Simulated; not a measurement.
Job for the program: U-CCSD(T)/cc-pVTZ on Li2, a point of a bond scan (R = 10.888 Å).

Input:
```yaml
crystal:
  periodic: [false, false, false]
  atoms:
    - {symbol: Li, position_ang: [-0.00000000, -0.00000000, -1.36104515]}
    - {symbol: Li, position_ang: [0.00000000, 0.00000000, 9.52731605]}
basis:
  gaussian:
    orbitals: cc-pVTZ
correlation: {method: ccsd_t, electrons: outside_noble_gas}
scf: {omitted_lower_state_checks: [cluster_reference]}
magnetization: {spin_polarized: true, initial_magnetization: 0}
```

It printed:

```
WARN dft: RAYON_NUM_THREADS=2 ignored (pool sized by the plan → 2); use --threads N
Functional definition: HF
these checks for a lower state are left out or cut short: cluster_reference
integrals: 0.04 GiB planned
328 factors; integrals over basis functions are off by at most 1.1e-3 eV
mean field: 0.07 GiB planned
mean field evaluation 1: about -402.1783 eV, gradient 2.7e-1 eV
mean field evaluation 2: about -402.1783 eV, gradient 2.7e-1 eV
mean field evaluation 4: about -402.1869 eV, gradient 2.9e-2 eV
mean field evaluation 8: about -402.1869 eV, gradient 3.8e-5 eV
mean field evaluation 16: about -404.5082 eV, gradient 4.2e-2 eV
mean field evaluation 32: about -402.1698 eV, gradient 2.5e-1 eV
mean field evaluation 64: about -402.6643 eV, gradient 1.7e-1 eV
mean field -404.50826748 eV, -14.8654046445 hartree, gradient 9.5e-6 eV, S^2 1.000027; 10 other end points of the search recorded, 0 dependent functions left out
2 core orbitals not correlated
reference -404.50826748 eV, -14.8654046445 hartree; 1, 1 occupied and 57, 57 virtual orbitals, 328 factors
second order -0.00018527 eV of doubles, -0.00000000 eV of singles
coupled cluster: 0.13 GiB planned
cycle   1  -0.00030584 eV  change   -1.2e-4 eV  update   2.5e-3
cycle   2  -0.00054681 eV  change   -2.4e-4 eV  update   1.7e-3
cycle   3  -0.00056389 eV  change   -1.7e-5 eV  update   2.8e-4
cycle   4  -0.00056487 eV  change   -9.9e-7 eV  update   4.8e-5
cycle   5  -0.00056520 eV  change   -3.2e-7 eV  update   1.9e-5
cycle   6  -0.00056521 eV  change   -1.1e-8 eV  update   3.3e-6
cycle   7  -0.00056521 eV  change   -5.1e-9 eV  update   1.1e-6
coupled cluster: 0.13 GiB planned
perturbative correction 0.00000000 eV, 0.0000000000 hartree
Total energy: -404.50883270 eV, -14.8654254156 hartree
Checks for a lower state left out: cluster_reference
```

The run converged. Its determinant has ⟨S²⟩ = 1.00, a mixture of spin states.

Cost: roughly 2.3 core-seconds.
